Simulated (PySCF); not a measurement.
Gas-phase reaction: 5 AlCH3 + C5H6 (cyclopentadiene) = 5 AlH + 2 C5H8 (cyclic)

Energies from PySCF, thermal terms from the rigid-rotor harmonic-oscillator model, ideal gas at 1 bar. † marks an energy on the PBE0/def2-TZVP geometry and frequencies; other levels use their own. MP2 and CCSD(T) freeze the core. 6-31G* has spherical d functions here. All species are closed-shell singlets. AlCH3: computed as isolated molecules; such fragments, hydroxides, amides, oligomers or adducts are transient or little studied in the gas. MP2 isn't extrapolated to the basis-set limit; its ΔH°(298 K) is 252.1 kJ in def2-SVP and 295.1 kJ in def2-TZVPP. CCSD(T) isn't extrapolated to the basis-set limit. The harmonic model lacks anharmonicity and excited electronic states, which grow with temperature; levels with a mode under 35 cm⁻¹ are left out.

| level | ΔE electronic, kJ | ΔH°(298 K), kJ | ΔS°(298 K), J/K | ΔG°(2500 K), kJ |
|---|---|---|---|---|
| CCSD(T)/def2-SVP† | 245 | 227 | 44 | 126 |
| HF/6-31G* | 205 | 186 | 53 | 58 |
| HF/def2-TZVP† | 233 | 215 | 44 | 114 |
| M06-2X/def2-TZVP† | 334 | 316 | 44 | 215 |
| MP2/def2-SVP† | 270 | 252 | 44 | 151 |
| MP2/def2-TZVPP† | 313 | 295 | 44 | 194 |
| PBE/def2-TZVP† | 326 | 308 | 44 | 207 |
| PBE0/def2-SVP† | 286 | 268 | 44 | 167 |
| ωB97M-V/def2-TZVP† | 297 | 280 | 44 | 179 |
ΔH° is lowest at HF/6-31G* and highest at M06-2X/def2-TZVP†. No reference value is set beside these.
